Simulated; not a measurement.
Diatomic BeH, multiplicity 2 (the spin of the measured ground state).

D_e counts from the fitted minimum to each atom's lowest state at the same level, without counterpoise.

Correlated levels freeze the inner cores; with def2 sets outer-core shells near the valence are correlated too.

Run with Gaussian orbitals.

PBE/def2-TZVPP gives 54.64 kcal/mol for the bond energy D_e.

Question: Where do these levels fall relative to PBE: r2SCAN/def2-TZVPP, B3LYP/def2-TZVPP, wB97M-V/def2-TZVPP, B2PLYP/def2-TZVPP, CCSD(T)/aug-cc-pV5Z.

Answer: r2SCAN/def2-TZVPP 4.60; B3LYP/def2-TZVPP 2.21; wB97M-V/def2-TZVPP -4.84; B2PLYP/def2-TZVPP 0.04; CCSD(T)/aug-cc-pV5Z -4.64 kcal/mol. 3 of 5 lie above PBE; the widest gap is to wB97M-V/def2-TZVPP.
